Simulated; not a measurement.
Input (B3LYP-D3(BJ)/def2-TZVP):

Input:
```yaml
crystal:
  periodic: [false, false, false]
  atoms:
    - {symbol: F, position_ang: [-0.03124675, -1.06397676, -0.79778263]}
    - {symbol: C, position_ang: [-0.01486985, -0.00972819, 0.00260327]}
    - {symbol: F, position_ang: [-0.17687095, 1.11648985, -0.67686988]}
    - {symbol: F, position_ang: [-1.01613226, -0.04438596, 0.87024743]}
    - {symbol: F, position_ang: [1.15798568, -0.04196656, 0.61545318]}
basis:
  gaussian:
    orbitals: def2-TZVP
hamiltonian:
  xc: b3lyp
  dispersion: d3bj
total_charge: 1
magnetization: {spin_polarized: true, initial_magnetization: 1}
relax: {f_tol: 0.002, max_steps: 150}
```

End of the output:

```
integrals: 0.05 GiB planned
804 factors; their error is unknown
mean field: 0.68 GiB planned
mean field evaluation 416: about -11895.6524 eV, gradient 1.0e-3 eV
mean field evaluation 448: about -11895.6525 eV, gradient 8.0e-3 eV
mean field -11895.65267273 eV, -437.1571725599 hartree, gradient 2.5e-10 eV, S^2 0.751857; 5 other end points of the search recorded, 0 dependent functions left out
the calculation of the forces begins
reference -11895.65282658 eV, -437.1571782137 hartree; 21, 20 occupied and 134, 135 virtual orbitals, 804 factors
Total energy: -11895.73951527 eV, -437.1603639643 hartree
Atom 0 at    -0.046418    -1.093502    -0.783391 Å, force    -0.000019     0.000634    -0.000011 eV/Å
Atom 1 at     0.043762    -0.421921     0.251282 Å, force     0.001232    -0.001656    -0.000690 eV/Å
Atom 2 at    -0.264119     1.709660    -1.031617 Å, force     0.000015    -0.000258     0.000126 eV/Å
Atom 3 at    -0.968487    -0.178054     0.919505 Å, force    -0.001127     0.000806     0.000657 eV/Å
Atom 4 at     1.154129    -0.059751     0.657873 Å, force    -0.000101     0.000474    -0.000082 eV/Å
Dipole moment:     0.050111    -0.338825     0.203313 e Å
```
